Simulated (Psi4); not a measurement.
**CCSD/aug-cc-pVDZ run of SiH2O2 (SMILES O[Si]O)**

What is the energy change on altering one bond length of SiH2O2 at CCSD/aug-cc-pVDZ? 

Program for the calculation: Psi4 1.11.

**1. Starting point**

The species is SiH2O2 (5 atoms), meant as a singlet with charge 0. SMILES: `O[Si]O`. The shape is that of a PBE0-D4/def2-TZVP optimisation. This is one conformer, not always the lowest.

Bond lengths: O1–Si2 1.642 Å, Si2–O3 1.663 Å, O1–H4 0.964 Å, O3–H5 0.960 Å. Angles: O1–Si2–O3 99.4°, Si2–O1–H4 117.5°, Si2–O3–H5 116.1°.

**2. A single-point energy at CCSD/aug-cc-pVDZ**

The input, h2o2si.xyz:

```xyz
5
H2O2Si
O     -1.443200    -0.105600    -0.275000
Si    -0.212000    -0.791300     0.567700
O      1.036000     0.187500     0.068600
H     -1.231900     0.648900    -0.836100
H      1.901100    -0.013100     0.433400
```

The input, run_ase.py:

```python
import numpy as np
from ase.calculators.psi4 import Psi4
from ase.io import read

mol = read('h2o2si.xyz')
calc = Psi4(atoms=mol, method='ccsd', basis='aug-cc-pVDZ', memory='2200MB', num_threads=1, charge=0, multiplicity=1, label='psi4-calc')
calc.psi4.set_options({'puream': True, 'e_convergence': 1e-09, 'd_convergence': 1e-08, 'scf_type': 'pk', 'num_frozen_docc': 7})
mol.calc = calc

print(f'energy: {mol.get_potential_energy():.6f} eV')
```

Command:

```console
$ python run_ase.py
```

psi4-calc.dat:

```text
[...]
  Running in c1 symmetry.
[...]
  Nuclear repulsion =  103.646253627355790
[...]
  Multiplicity = 1
[...]
  Nalpha       = 16
  Nbeta        = 16
[...]
    Number of basis functions: 91
[...]
   @RHF iter   1:  -439.75417032155576   -8.78305e-01   6.80606e-03 DIIS/ADIIS
[...]
   @RHF iter  11:  -439.90920139014054   -1.43814e-11   7.41198e-09 DIIS
[...]
    Orbital Energies [Eh]
    ---------------------
    Doubly Occupied:
       1A    -68.834480     2A    -20.584067     3A    -20.576876
       4A     -6.173105     5A     -4.276588     6A     -4.275721
       7A     -4.274565     8A     -1.372549     9A     -1.340256
      10A     -0.764156    11A     -0.715059    12A     -0.595747
      13A     -0.556759    14A     -0.555480    15A     -0.510947
      16A     -0.358408
[...]
  @RHF Final Energy:  -439.90920139014054
   => Energetics <=
    Nuclear Repulsion Energy =            103.6462536273557902
    One-Electron Energy =                -815.5813866469468394
    Two-Electron Energy =                 272.0259316294504970
    Total Energy =                       -439.9092013901405380
[...]
 Multipole Moments:
 ------------------------------------------------------------------------------------
     Multipole            Electronic (a.u.)      Nuclear  (a.u.)        Total (a.u.)
 ------------------------------------------------------------------------------------
 L = 1.  Multiply by 2.5417464519 to convert [e a0] to [Debye]
 Dipole X            :         -0.2961533            0.9827718            0.6866185
 Dipole Y            :         -0.9547714            1.2000747            0.2453033
 Dipole Z            :          0.7026695           -0.7406014           -0.0379320
 Magnitude           :                                                    0.7301079
[...]
      * MP2 total energy                      = -440.401612310916676
[...]
      * CCSD total energy                     = -440.418701331086311
```

Standard output:

```text
energy: -11984.403294 eV
```

It took 25 s on 1 thread of AMD EPYC 7R43 (Zen 3), shared host; peak memory 0.67 GiB.

**3. The distorted shape**

The input, run.py:

```python
import psi4

psi4.set_memory('2200 MB')
psi4.set_num_threads(1)
psi4.core.set_output_file('psi4.out', False)

mol = psi4.geometry("""
0 1
O
Si 1 1.642005
O 2 1.662725 1 99.37596
H 1 0.963717 2 117.47399 3 0.02945
H 3 1.4401 2 116.05776 1 179.99843
symmetry c1
""")

psi4.set_options({
    'puream': True,
    'e_convergence': 1e-09,
    'd_convergence': 1e-08,
    'scf_type': 'pk',
    'num_frozen_docc': 7,
})

e, wfn = psi4.energy("ccsd/aug-cc-pVDZ", return_wfn=True)
print(f'ccsd/aug-cc-pVDZ energy: {e:.10f} Eh')
for k, v in sorted(psi4.core.scalar_variables().items()):
    print(f'{k:45s} {v:18.10f}')
```

Command:

```console
$ python run.py
```

psi4.out:

```text
[...]
  Running in c1 symmetry.
[...]
  Nuclear repulsion =  101.538270437507379
[...]
  Multiplicity = 1
[...]
  Nalpha       = 16
  Nbeta        = 16
[...]
    Number of basis functions: 91
[...]
   @RHF iter   1:  -439.60278985882826   -1.00290e+00   7.17375e-03 ADIIS/DIIS
[...]
   @RHF iter  13:  -439.80138876663909   -6.93490e-12   4.63313e-09 DIIS
[...]
    Orbital Energies [Eh]
    ---------------------
    Doubly Occupied:
       1A    -68.828451     2A    -20.607023     3A    -20.574214
       4A     -6.167042     5A     -4.270395     6A     -4.269576
       7A     -4.268577     8A     -1.356701     9A     -1.288391
      10A     -0.740082    11A     -0.645460    12A     -0.568588
      13A     -0.547890    14A     -0.523469    15A     -0.502461
      16A     -0.351209
[...]
  @RHF Final Energy:  -439.80138876663909
   => Energetics <=
    Nuclear Repulsion Energy =            101.5382704375073786
    One-Electron Energy =                -811.6602602192115228
    Two-Electron Energy =                 270.3206010150649945
    Total Energy =                       -439.8013887666390929
[...]
 Multipole Moments:
 ------------------------------------------------------------------------------------
     Multipole            Electronic (a.u.)      Nuclear  (a.u.)        Total (a.u.)
 ------------------------------------------------------------------------------------
 L = 1.  Multiply by 2.5417464519 to convert [e a0] to [Debye]
 Dipole X            :          0.0000724           -0.0003662           -0.0002938
 Dipole Y            :          1.0914688           -1.8377075           -0.7462387
 Dipole Z            :          0.3560842            0.2724885            0.6285728
 Magnitude           :                                                    0.9756926
[...]
      * MP2 total energy                      = -440.316860632607359
[...]
      * CCSD total energy                     = -440.332168020379811
```

The script printed:

```text
ccsd/aug-cc-pVDZ energy: -440.3321680204 Eh
CC D1 DIAGNOSTIC                                    0.0538556172
CC D2 DIAGNOSTIC                                    0.2061451225
CC NEW D1 DIAGNOSTIC                                0.0538556172
CC T1 DIAGNOSTIC                                    0.0197746254
CCSD CORRELATION ENERGY                            -0.5307792537
CCSD DOUBLES ENERGY                                -0.5307792537
CCSD ITERATIONS                                    20.0000000000
CCSD OPPOSITE-SPIN CORRELATION ENERGY              -0.4163871941
CCSD SAME-SPIN CORRELATION ENERGY                  -0.1143920596
CCSD SINGLES ENERGY                                 0.0000000000
CCSD TOTAL ENERGY                                -440.3321680204
CURRENT CORRELATION ENERGY                         -0.5307792537
CURRENT ENERGY                                   -440.3321680204
CURRENT REFERENCE ENERGY                         -439.8013887666
DD SOLVATION ENERGY                                 0.0000000000
HF KINETIC ENERGY                                 439.2053312804
HF POTENTIAL ENERGY                              -879.0067200470
HF TOTAL ENERGY                                  -439.8013887666
HF VIRIAL RATIO                                     2.0013571272
MP2 CORRELATION ENERGY                             -0.5154718660
MP2 DOUBLES ENERGY                                 -0.5154718660
MP2 OPPOSITE-SPIN CORRELATION ENERGY               -0.3816228234
MP2 SAME-SPIN CORRELATION ENERGY                   -0.1338490426
MP2 SINGLES ENERGY                                 -0.0000000000
MP2 TOTAL ENERGY                                 -440.3168606326
NUCLEAR REPULSION ENERGY                          101.5382704375
ONE-ELECTRON ENERGY                              -811.6602602192
PCM POLARIZATION ENERGY                             0.0000000000
PE ENERGY                                           0.0000000000
SCF ITERATION ENERGY                             -439.8013887666
SCF ITERATIONS                                     13.0000000000
SCF TOTAL ENERGY                                 -439.8013887666
TWO-ELECTRON ENERGY                               270.3206010151
```

It took 27 s on 1 thread of AMD EPYC 7R43 (Zen 3), shared host; peak memory 0.67 GiB.

**4. Outcome**

Level: CCSD/aug-cc-pVDZ, 7 core orbitals frozen.

```
                                                         quantity          value
                                        first shape: total energy  -440.41870 Eh
                 first shape: HOMO energy (Hartree–Fock orbitals)       -9.75 eV
                 first shape: LUMO energy (Hartree–Fock orbitals)        1.00 eV
               first shape: HOMO–LUMO gap (Hartree–Fock orbitals)       10.75 eV
         first shape: correlation energy (7 core orbitals frozen)     -509.5 mEh
                                       first shape: T1 diagnostic          0.017
                                    distorted shape: total energy  -440.33217 Eh
             distorted shape: HOMO energy (Hartree–Fock orbitals)       -9.56 eV
             distorted shape: LUMO energy (Hartree–Fock orbitals)        0.35 eV
           distorted shape: HOMO–LUMO gap (Hartree–Fock orbitals)        9.91 eV
     distorted shape: correlation energy (7 core orbitals frozen)     -530.8 mEh
                                   distorted shape: T1 diagnostic          0.020
energy change with the O3–H5 bond stretched from 0.960 to 1.440 Å       2.355 eV
```

What this shows: One bond (distorted shape) is far stretched, which a spin-restricted single reference describes badly; a broken-symmetry solution may lie lower. With the O3–H5 bond stretched from 0.960 to 1.440 Å the energy rises by 2.35 eV (54 kcal/mol). The first shape isn't relaxed at this level, so the change isn't measured from a minimum. A restricted reference can't describe the breaking bond well at this length.
